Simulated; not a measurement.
A geometry optimisation was started from the structure below. [ethanol]+ (intended: bonds 1 C–C, 5 C–H, 1 C–O, 1 H–O), all coordinates scaled by 0.88.

```xyz
9

C     -0.7650     0.1996     0.1801
C      0.3440    -0.3122    -0.3759
O      1.3688     0.3155    -0.0691
H     -1.5329    -0.2856    -0.1175
H     -0.8625     1.1182    -0.0675
H     -0.7185     0.1427     1.1357
H      0.4344    -1.2441    -0.1281
H      0.2938    -0.2567    -1.3342
H      1.4378     0.3227     0.7764
```
Charge +1, spin multiplicity 2.

Question: Describe the outcome of relaxing it with r2SCAN0/def2-TZVP, unrestricted.

Answer: After 23 energy evaluations the energy has fallen by 389.3 kJ/mol and the intended bonds are there. The end point (Cs): minimum.

Final geometry:
Bonds (Å): C1–C2 1.479, C1–H4 1.085, C1–H5 1.091, C1–H6 1.091, C2–O3 1.342, C2–H7 1.133, C2–H8 1.133, O3–H9 0.976; angles (°): C2–C1–H4 109.7, C2–C1–H5 111.0, C2–C1–H6 111.0, H4–C1–H5 108.3, H4–C1–H6 108.3, H5–C1–H6 108.5, C1–C2–O3 120.4, C1–C2–H7 116.5, C1–C2–H8 116.5, O3–C2–H7 104.5, O3–C2–H8 104.5, H7–C2–H8 89.7, C2–O3–H9 113.7.

Another start of this set ends 4.85 kJ/mol lower at this level (same bonds; that end against this one: C–C 1.73 against 1.48 Å; C–H 1.08/1.09 against 1.09/1.13 Å; sorted bond angles differing by up to 25°; C–C–O–H torsions 93° against 0°, perhaps another electronic state; C1). At the end point <S²> = 0.76. Bonds are judged by distance (1.2 times the sum of covalent radii, 1.32 for bridging hydrogen, 1.5 where pieces are held stiffly; atoms across a flat four-ring of two O, N, S or halogen bridges, and doubly bridged s-block atoms, are not joined).
